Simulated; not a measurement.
For 1T (CdI2-type) ZrTe2, PBEsol (plane waves, PAW) gives:

```
Item                                     Value
------------------------------  --------------
equilibrium lattice constant a         3.872 Å
lattice parameter c                    6.593 Å
bulk modulus                          29.7 GPa
cohesive energy                   5.03 eV/atom
formation enthalpy              -0.890 eV/atom
```

Problem. What does r²SCAN (PAW) give for the same quantities?

Solution. 
- lattice constant a: 4.024 Å (increases by 3.9 %)
- lattice parameter c: 6.957 Å (rises by 5.5 %)
- bulk modulus: 15.3 GPa (drops by 48 %)
- cohesive energy: 4.48 eV/atom (falls by 0.55 eV/atom)
- formation enthalpy: -1.070 eV/atom (moves by -0.180 eV/atom)

Changes are worked out from the printed values. Cohesive energies are taken against free atoms, with Zr in a quintet state (4 μB) at both levels, whereas the real Zr atom has a triplet ground state.

Unless a cell is named, each level is at its own relaxed cell (PBEsol 28.53, r²SCAN 32.50 Å³/atom).

Levels without +SOC leave out spin–orbit coupling, which shifts energies and cells of such heavy elements.

Caveats: an element that serves as reference has a cell well above its measured volume (r²SCAN); the cell comes from a level without a dispersion term, which matters for the spacing of layers, chains or molecules (PBEsol, r²SCAN); the relaxation could not lower the start's symmetry, so the cell can be a saddle point above a distorted one (PBEsol, r²SCAN). The program's density-functional and Hartree–Fock values are scalar-relativistic unless marked +SOC, with PAW data made under PBE.
